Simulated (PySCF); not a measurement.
PySCF input:

```python
from pyscf import gto, scf, dft

mol = gto.M(
    atom='''
    O     1.15064415    0.27323898    0.38198658
    C     0.02389777    0.31049500   -0.18794480
    H    -0.18242979    1.19605197   -0.85698703
    C    -1.03824297   -0.56806862   -0.13806164
    H    -0.99655321   -1.47240569    0.46326975
    H    -1.94009899   -0.36411639   -0.70613676
    ''',
    basis='def2-tzvpd',
    charge=-1,
    spin=0,
    verbose=4,
)

mf = dft.RKS(mol, xc='mn15').density_fit(auxbasis='def2-universal-jkfit')
mf.grids.level = 4
mf.conv_tol = 1e-9
mf.max_cycle = 100
mf.max_memory = 1500
mf.kernel()
if not mf.converged:
    mf = mf.newton()
    mf.kernel(mf.make_rdm1())
mf.analyze()
```

Task: Predict the final energy.

Result: -153.11927 Eh (MN15/def2-TZVPD).
